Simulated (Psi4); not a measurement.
# BH3 (SMILES [H]B([H])[H]), step by step, part 2 of 2

Psi4 1.11. Earlier steps stand in the parts before.

## 4. The doublet cation: a geometry optimisation at UB3LYP-D4/def2-SVP (density fitting) (run 3)

bh3.inp reads:

```
memory 1600 mb

molecule {
  1 2
  B
  H 1 r2
  H 1 r3 2 a3
  H 1 r4 2 a4 3 d4

  r2 = 1.204495
  r3 = 1.204497
  a3 = 119.99897
  r4 = 1.204497
  a4 = 120.00001
  d4 = -179.99545
  symmetry c1
}

set {
  basis def2-SVP
  reference uks
}

energy_value, wavefunction = optimize('b3lyp-d4', return_wfn=True)
print_variables()
```

The run is started by

```sh
$ psi4 -i bh3.inp -o bh3.out -n 1
```

bh3.out:

```text
Psi4 1.11 release

gradient() will perform analytic gradient computation.

   => Loading Basis Set <=

    Name: DEF2-SVP
    Role: ORBITAL
    Keyword: BASIS

   => B3LYP-D4(BJ,EEQ)ATM: Empirical Dispersion <=

        a1 =       0.408680
        a2 =       4.538071
       alp =      16.000000
        s6 =       1.000000
        s8 =       2.029294
        s9 =       1.000000
        ga =       3.000000
        gc =       2.000000
        wf =       6.000000

         ---------------------------------------------------------
                                   SCF
                              UKS Reference
                        1 Threads,   1525 MiB Core
         ---------------------------------------------------------

  ==> Geometry <==

    Molecular point group: c1
    Full point group: C1

    Geometry (in Angstrom), charge = 1, multiplicity = 2:

       Center              X                  Y                   Z               Mass
    ------------   -----------------  -----------------  -----------------  -----------------
         B            0.000005949308    -0.000000785329    -0.000001190060    11.009305360000
         H            0.000005949308    -0.000000785329     1.204493809940     1.007825032230
         H            0.000005949308     1.043135041840    -0.602230937818     1.007825032230
         H           -0.000076887827    -1.043125677710    -0.602249872119     1.007825032230

  Running in c1 symmetry.

  Rotational constants: A =      7.68625  B =      7.68606  C =      3.84308 [cm^-1]
  Rotational constants: A = 230428.09715  B = 230422.15582  C = 115212.56332 [MHz]
  Nuclear repulsion =    7.350972958898591

  Charge       = 1
  Multiplicity = 2
  Electrons    = 7
  Nalpha       = 4
  Nbeta        = 3

  ==> Algorithm <==

  SCF Algorithm Type is DF.
  DIIS enabled.
  MOM disabled.
  Fractional occupation disabled.
  Guess Type is SAD.
  Energy threshold   = 1.00e-08
  Density threshold  = 1.00e-08
  Integral threshold = 1.00e-12

  ==> Primary Basis <==

  Basis Set: DEF2-SVP
    Blend: DEF2-SVP
    Number of shells: 15
    Number of basis functions: 29
    Number of Cartesian functions: 30
    Spherical Harmonics?: true
    Max angular momentum: 2

  ==> DFT Potential <==

   => LibXC <=

    Version 7.1.2

   => Composite Functional: B3LYP-D4BJEEQATM <=

    B3LYP-d4bjeeqatm Hyb-GGA Exchange-Correlation Functional

    Deriv               =              1
    GGA                 =           TRUE
    Meta                =          FALSE

    Exchange Hybrid     =           TRUE
    MP2 Hybrid          =          FALSE

   => Exchange Functionals <=

    0.0800   Slater exchange
    0.7200         Becke 88

   => Exact (HF) Exchange <=

    0.2000               HF

   => Correlation Functionals <=

    0.1900   Vosko, Wilk & Nusair (VWN5_RPA)
    0.8100   Lee, Yang & Parr

   => LibXC Density Thresholds  <==

    XC_HYB_GGA_XC_B3LYP:  1.00E-15

   => Molecular Quadrature <=

    Radial Scheme          =       TREUTLER
    Pruning Scheme         =           NONE
    Nuclear Scheme         =       TREUTLER

    Blocking Scheme        =         OCTREE
    BS radius alpha        =              1
    Pruning alpha          =              1
    Radial Points          =             75
    Spherical Points       =            302
    Total Points           =          87808
    Total Blocks           =            699
    Max Points             =            256
    Max Functions          =             29
    Weights Tolerance      =       1.00E-15

   => Loading Basis Set <=

    Name: (DEF2-SVP AUX)
    Role: JKFIT
    Keyword: DF_BASIS_SCF

  ==> Integral Setup <==

  DFHelper Memory: AOs need 0.001 GiB; user supplied 1.044 GiB.
  SCF_SUBTYPE=INCORE selected. In-core MEM_DF algorithm will be used.
  Using in-core AOs.

  ==> MemDFJK: Density-Fitted J/K Matrices <==

    J tasked:                   Yes
    K tasked:                   Yes
    wK tasked:                   No
    Memory [MiB]:              1069
    Algorithm:                 Core
    Schwarz Cutoff:           1E-12
    Mask sparsity (%):       0.0000
    Fitting Condition:        1E-10

   => Auxiliary Basis Set <=

  Basis Set: (DEF2-SVP AUX)
    Blend: DEF2-UNIVERSAL-JKFIT
    Number of shells: 43
    Number of basis functions: 129
    Number of Cartesian functions: 149
    Spherical Harmonics?: true
    Max angular momentum: 4

  Cached 100.0% of DFT collocation blocks in 0.074 [GiB].

  Minimum eigenvalue in the overlap matrix is 1.7929581284E-02.
  Reciprocal condition number of the overlap matrix is 4.2890129489E-03.
    Using symmetric orthogonalization.

  ==> Pre-Iterations <==

  SCF Guess: Superposition of Atomic Densities via on-the-fly atomic UHF (no occupation information).

   -------------------------
    Irrep   Nso     Nmo
   -------------------------
     A         29      29
   -------------------------
    Total      29      29
   -------------------------

  ==> Iterations <==

                           Total Energy        Delta E     RMS |[F,P]|

[... 3 lines left out ...]
   @DF-UKS iter   3:   -26.10975018224565   -1.51215e-03   4.57905e-04 DIIS/ADIIS
[... 6 lines left out ...]
   @DF-UKS iter  10:   -26.11027911747352   -2.20858e-05   5.70829e-05 DIIS
[... 6 lines left out ...]
  Energy and wave function converged.
[... 50 lines left out ...]
  @DF-UKS Final Energy:   -26.11028425146000
[... 9 lines left out ...]
    Total Energy =                        -26.1102842514600049
[... 151 lines left out ...]
	   Step    Total Energy     Delta E     Max Force     RMS Force      Max Disp      RMS Disp   ~
[... 131 lines left out ...]
   @DF-UKS iter   3:   -26.13239675856140   -1.01100e-04   4.99129e-05 DIIS
[... 14 lines left out ...]
   @Spin Contamination Metric:   5.265702634E-03
[... 16 lines left out ...]
    Nuclear Repulsion Energy =              7.0428261426155148
[... 29 lines left out ...]
 Dipole X            :          0.0000449           -0.0000383            0.0000066
[... 98 lines left out ...]
	  Convergence Criteria     1.00e-06 *    3.00e-04 *             o    1.20e-03 *             o
[... 99 lines left out ...]
   @DF-UKS iter   4:   -26.14230075405826   -2.26249e-06   5.71656e-06 DIIS
[... 14 lines left out ...]
   @S^2 Expected:                7.500000000E-01
[... 16 lines left out ...]
    One-Electron Energy =                 -45.3683677025653509
[... 29 lines left out ...]
 Dipole Y            :          0.0000115            0.0000285            0.0000400
[... 171 lines left out ...]
    Weights Tolerance      =       1.00E-15
[... 26 lines left out ...]
   @DF-UKS iter   5:   -26.14448528642430   -1.26523e-08   1.00677e-06 DIIS
[... 14 lines left out ...]
   @S^2 Observed:                7.554244554E-01
[... 16 lines left out ...]
    Two-Electron Energy =                  16.0817889015081334
[... 29 lines left out ...]
 Dipole Z            :         -0.3907838            0.8143778            0.4235939
[... 190 lines left out ...]
                           Total Energy        Delta E     RMS |[F,P]|
[... 7 lines left out ...]
   @DF-UKS iter   6:   -26.14458259570385   -5.78098e-11   3.58810e-08 DIIS
[... 14 lines left out ...]
   @S   Observed:                5.000000000E-01
[... 16 lines left out ...]
    Empirical Dispersion Energy =          -0.0005762391010866
[... 115 lines left out ...]
	                                 ==> Convergence Check <==
[... 116 lines left out ...]
   @DF-UKS iter   1:   -26.14458977951878   -3.77567e-04   9.55281e-06 DIIS
[... 6 lines left out ...]
  Energy and wave function converged.
[... 21 lines left out ...]
  @DF-UKS Final Energy:   -26.14458990135840
[... 9 lines left out ...]
    Total Energy =                        -26.1445899013584011
[... 120 lines left out ...]
	   Step    Total Energy     Delta E     Max Force     RMS Force      Max Disp      RMS Disp
[... 100 lines left out ...]
   @DF-UKS iter   3:   -26.14459270760880   -1.27602e-08   1.05792e-06 DIIS
[... 14 lines left out ...]
   @S^2 Observed:                7.555473381E-01
[... 16 lines left out ...]
    Two-Electron Energy =                  16.0791386179695195
[... 29 lines left out ...]
 Dipole Z            :         -0.4488266            0.8660063            0.4171797
[... 190 lines left out ...]
                           Total Energy        Delta E     RMS |[F,P]|
[... 7 lines left out ...]
   @DF-UKS iter   6:   -26.14459451432000   -3.81561e-12   1.61529e-08 DIIS
[... 14 lines left out ...]
   @S   Observed:                5.000000000E-01
[... 16 lines left out ...]
    Empirical Dispersion Energy =          -0.0005686788031433
[... 115 lines left out ...]
	                                 ==> Convergence Check <==
[... 105 lines left out ...]
   @DF-UKS iter   1:   -26.14459233215805    5.38688e-04   1.67988e-05 DIIS
[... 6 lines left out ...]
  Energy and wave function converged.
[... 21 lines left out ...]
  @DF-UKS Final Energy:   -26.14459269822612
[... 9 lines left out ...]
    Total Energy =                        -26.1445926982261163
[... 120 lines left out ...]
	   Step    Total Energy     Delta E     Max Force     RMS Force      Max Disp      RMS Disp
[... 100 lines left out ...]
   @DF-UKS iter   3:   -26.14459472277742   -1.47022e-08   1.04499e-06 DIIS
[... 14 lines left out ...]
   @S^2 Observed:                7.555493521E-01
[... 45 lines left out ...]
    Two-Electron Energy =                  16.0847296067788186
[... 29 lines left out ...]
 Dipole Z            :         -0.4507578            0.8645822            0.4138244
[... 24 lines left out ...]
  Nuclear repulsion =    7.016486144793503

   => Molecular Quadrature <=

    Radial Scheme          =       TREUTLER
    Pruning Scheme         =           NONE
    Nuclear Scheme         =       TREUTLER

    Blocking Scheme        =         OCTREE
    BS radius alpha        =              1
    Pruning alpha          =              1
    Radial Points          =             75
    Spherical Points       =            302
    Total Points           =          87921
    Total Blocks           =            718
    Max Points             =            256
    Max Functions          =             29
    Weights Tolerance      =       1.00E-15

  -Total Gradient:
     Atom            X                  Y                   Z
    ------   -----------------  -----------------  -----------------
       1        0.000010573452     0.000006412066    -0.000002013479
       2       -0.000001114764    -0.000003884884     0.000003485443
       3       -0.000004731046     0.000005303194    -0.000001932483
       4       -0.000004726451    -0.000007833218     0.000002271333

	total time  =          1 seconds =       0.02 minutes

    			-----------------------------------------

    			 OPTKING 3.0: for geometry optimizations

    			        with contributions from

    			-----------------------------------------

	                            ===> Fragment 1 <==

	 Z (Atomic Numbers)          Masses                          Geom
	       5.000000            11.009305          0.00002597 -0.00001281 -0.14594996
	       1.000000             1.007825          0.00002597 -0.00001281  2.51532166
	       1.000000             1.007825          0.00002597  2.26070810 -0.46003658
	       1.000000             1.007825         -0.00033559 -2.26055541 -0.46095307

	 - Coordinate -           - BOHR/RAD -       - ANG/DEG -
	 R(1,2)           =         2.661272           1.408284
	 R(1,3)           =         2.282435           1.207813
	 R(1,4)           =         2.282385           1.207786
[... 5 lines of this table left out ...]
	 O(4,1,2,3)       =         0.000158           0.009076

	        --- Internal Coordinate Step in ANG or DEG, aJ/ANG or AJ/DEG ---
	-------------------------------------------------------------------------------
	           Coordinate      Previous         Force          Change          New
	           ----------      --------        ------          ------        ------
	               R(1,2)       1.40828       -0.00002       -0.00002       1.40826
	               R(1,3)       1.20781       -0.00005       -0.00001       1.20780
	               R(1,4)       1.20779       -0.00006       -0.00001       1.20777
[... 5 lines of this table left out ...]
	           O(4,1,2,3)       0.00908       -0.00000       -0.00885       0.00023
	-------------------------------------------------------------------------------

	                                 ==> Convergence Check <==

	Measures of convergence in internal coordinates in au.

	Criteria marked as inactive (o), active & met (*), and active & unmet ( ).

	----------------------------------------------------------------------------------------------
	   Step    Total Energy     Delta E     Max Force     RMS Force      Max Disp      RMS Disp
	----------------------------------------------------------------------------------------------
	  Convergence Criteria     1.00e-06 *    3.00e-04 *             o    1.20e-03 *             o
	----------------------------------------------------------------------------------------------
	    10     -26.14459472   -2.03e-06      7.51e-06 *    4.20e-06 o    5.60e-04 *    2.02e-04 o  ~
	----------------------------------------------------------------------------------------------

Next Geometry in Ang
	Fragment 1 (Ang)

	    B  -0.0000453641  -0.0000158730  -0.0772234532
	    H   0.0000199896   0.0000129993   1.3310369453
	    H   0.0000401674   1.1962961202  -0.2434264901
	    H  -0.0001511559  -1.1962259960  -0.2439362343

    Final optimized geometry and variables:
    Molecular point group: c1
    Full point group: C1

    Geometry (in Angstrom), charge = 1, multiplicity = 2:

    B
    H             1          r2
    H             1          r3      2          a3
    H             1          r4      2          a4      3          d4

    a3        =   97.9095896122
    a4        =   97.9329935641
    d4        = -179.9908360111
    r2        =    1.4082842913
    r3        =    1.2078125768
    r4        =    1.2077859717

  Variable Map:
  ----------------------------------------------------------------------------
  "B3LYP-D4(BJ,EEQ)ATM DISPERSION CORRECTION ENERGY" =>      -0.000568204331
  "CURRENT ENERGY"                                   =>     -26.144594724588
  "CURRENT REFERENCE ENERGY"                         =>     -26.144594724588
  "DD SOLVATION ENERGY"                              =>       0.000000000000
  "DFT FUNCTIONAL TOTAL ENERGY"                      =>     -26.144026520258
  "DFT TOTAL ENERGY"                                 =>     -26.144594724588
  "DFT VV10 ENERGY"                                  =>       0.000000000000
  "DFT XC ENERGY"                                    =>      -3.851683196615
  "DISPERSION CORRECTION ENERGY"                     =>      -0.000568204331
  "GRID ELECTRONS ALPHA"                             =>       4.000000776072
  "GRID ELECTRONS BETA"                              =>       2.999999524094
  "GRID ELECTRONS TOTAL"                             =>       7.000000300167
  "NUCLEAR REPULSION ENERGY"                         =>       7.016486144794
  "ONE-ELECTRON ENERGY"                              =>     -45.393559075215
  "OPTIMIZATION ITERATIONS"                          =>      10.000000000000
  "PCM POLARIZATION ENERGY"                          =>       0.000000000000
  "PE ENERGY"                                        =>       0.000000000000
  "SCF ITERATION ENERGY"                             =>     -26.144594724588
  "SCF ITERATIONS"                                   =>       6.000000000000
  "SCF TOTAL ENERGY"                                 =>     -26.144594724588
  "TWO-ELECTRON ENERGY"                              =>      16.084729606779
  "XC GRID RADIAL POINTS"                            =>      75.000000000000
  "XC GRID SPHERICAL POINTS"                         =>     302.000000000000
  "XC GRID TOTAL POINTS"                             =>   87921.000000000000

  Array Variable Map:
  ----------------------------------------------------------------------------
  "-D GRADIENT"                                      =>      -0.000000010701 ... 0.000000464908 4 by 3
  "B3LYP-D4(BJ,EEQ)ATM DISPERSION CORRECTION GRADIENT" =>      -0.000000010701 ... 0.000000464908 4 by 3
  "CURRENT DIPOLE"                                   =>       0.000031157088 ... 0.413824381441 1 by 3
  "CURRENT GRADIENT"                                 =>       0.000010573452 ... 0.000002271333 4 by 3
  "DFT TOTAL GRADIENT"                               =>       0.000010573452 ... 0.000002271333 4 by 3
  "DISPERSION CORRECTION GRADIENT"                   =>      -0.000000010701 ... 0.000000464908 4 by 3
  "SCF DIPOLE"                                       =>       0.000031157088 ... 0.413824381441 1 by 3
  "SCF TOTAL ENERGIES"                               =>     -26.144275427800 ... -26.144594724588 1 by 7
  "SCF TOTAL GRADIENT"                               =>       0.000010573452 ... 0.000002271333 4 by 3

    Psi4 run time: 0:00:16.26

[set-up sections that repeat, and orbital energies of the middle runs, are left out above]
```

The script printed:

```text
Optimizer: Optimization complete!
```

Run time: 17 s. Hardware: 1 thread of Intel Xeon 6975P-C (Granite Rapids), shared host; peak memory 0.31 GiB.

The path in brief:

| step | energy from the first frame kept (eV) | largest force (eV/Å) |
| --- | --- | --- |
| 0 | 0.0000 | 4.9880 |
| 1 | -0.6018 | 2.8101 |
| 2 | -0.8712 | 1.0798 |
| 3 | -0.9307 | 0.1605 |
| 4 | -0.9333 | 0.0364 |
| 5 | -0.9335 | 0.0350 |
| 6 | -0.9336 | 0.0238 |
| 7 | -0.9336 | 0.0080 |
| 8 | -0.9336 | 0.0262 |
| 9 | -0.9336 | 0.0006 |

After the run. Bond lengths: B1–H3 1.208 Å, B1–H4 1.208 Å. Angles: H3–B1–H4 164.2°. A long bond or contact: B1–H2 1.408 Å.

## 5. A single-point energy at B3LYP-D4/def2-SVP (density fitting) (run 4)

input.inp reads:

```
memory 1600 MB

molecule geom {
  0 1
  B     -0.077159     0.002033    -0.001996
  H      1.330530    -0.034773     0.015953
  H     -0.211853     1.202206    -0.017957
  H     -0.275224    -1.189342     0.009912
}

set {
  basis     def2-SVP
  reference rks
}

energy_value = energy("b3lyp-d4")
```

The run is started by

```sh
$ psi4 input.inp input.out -n 1
```

input.out, cut to the lines that bear on the results:

```text
[...]
  Running in c1 symmetry.
[...]
  Nuclear repulsion =    7.016485681604770
[...]
  Multiplicity = 1
[...]
  Nalpha       = 4
  Nbeta        = 4
[...]
    Number of basis functions: 29
[...]
   @DF-RKS iter   1:   -26.51882427049225   -4.63337e-01   6.30162e-03 DIIS/ADIIS
[...]
   @DF-RKS iter   6:   -26.55158035595023   -1.09891e-08   6.36793e-07 DIIS
[...]
    Orbital Energies [Eh]
    ---------------------
    Doubly Occupied:
       1A     -6.810057     2A     -0.508560     3A     -0.394744
       4A     -0.287631
[...]
  @DF-RKS Final Energy:   -26.55158035595023
   => Energetics <=
    Nuclear Repulsion Energy =              7.0164856816047703
    One-Electron Energy =                 -48.1770464585815930
    Two-Electron Energy =                  18.7038513462015530
    DFT Exchange-Correlation Energy =      -4.0937926995543812
    Empirical Dispersion Energy =          -0.0010782256205758
    VV10 Nonlocal Energy =                  0.0000000000000000
    Total Energy =                        -26.5515803559502253
[...]
 Multipole Moments:
 ------------------------------------------------------------------------------------
     Multipole            Electronic (a.u.)      Nuclear  (a.u.)        Total (a.u.)
 ------------------------------------------------------------------------------------
 L = 1.  Multiply by 2.5417464519 to convert [e a0] to [Debye]
 Dipole X            :         -1.0788065            0.8642169           -0.2145896
 Dipole Y            :          0.0281200           -0.0225177            0.0056023
 Dipole Z            :         -0.0139591            0.0111720           -0.0027871
 Magnitude           :                                                    0.2146808
[...]
```

Run time: 3.3 s. Hardware: 1 thread of Intel Xeon 6975P-C (Granite Rapids), shared host; peak memory 0.28 GiB.

## 6. What came out

What follows sums up all 2 parts.

| quantity | value |
| --- | --- |
| run 1, B3LYP-D4/def2-SVP: total energy at the end | -26.59091 Eh |
| run 1, B3LYP-D4/def2-SVP: dipole moment | 0.00 D |
| run 1, B3LYP-D4/def2-SVP: HOMO energy | -9.63 eV |
| run 1, B3LYP-D4/def2-SVP: LUMO energy | -2.13 eV |
| run 1, B3LYP-D4/def2-SVP: HOMO–LUMO gap | 7.49 eV |
| run 1, B3LYP-D4/def2-SVP: dispersion energy | -2.60 kJ/mol |
| doublet cation, run 2: total energy | -26.11028 Eh |
| doublet cation, run 2: HOMO energy (highest over α and β) | -18.39 eV |
| doublet cation, run 2: LUMO energy (lowest over α and β) | -16.48 eV |
| doublet cation, run 2: dispersion energy | -1.37 kJ/mol |
| doublet cation, run 2: ⟨S²⟩ | 0.755 |
| doublet cation, run 3: total energy at the end | -26.14459 Eh |
| doublet cation, run 3: HOMO energy (highest over α and β) | -18.39 eV |
| doublet cation, run 3: LUMO energy (lowest over α and β) | -14.21 eV |
| doublet cation, run 3: dispersion energy | -1.49 kJ/mol |
| doublet cation, run 3: ⟨S²⟩ | 0.756 |
| run 4, B3LYP-D4/def2-SVP: total energy | -26.55158 Eh |
| run 4, B3LYP-D4/def2-SVP: dipole moment | 0.55 D |
| run 4, B3LYP-D4/def2-SVP: HOMO energy | -7.83 eV |
| run 4, B3LYP-D4/def2-SVP: LUMO energy | -2.29 eV |
| run 4, B3LYP-D4/def2-SVP: HOMO–LUMO gap | 5.54 eV |
| run 4, B3LYP-D4/def2-SVP: dispersion energy | -2.83 kJ/mol |
| adiabatic ionisation energy (to the doublet cation, no zero-point term) | 12.145 eV |

**Reading.** The adiabatic ionisation energy (to the doublet cation, no zero-point term) is 12.14 eV (280 kcal/mol). The optimisation (run 1, B3LYP-D4/def2-SVP) took 6 steps and changed the energy by -0.061 eV. The optimisation (doublet cation, run 3) took 10 steps and changed the energy by -0.934 eV.
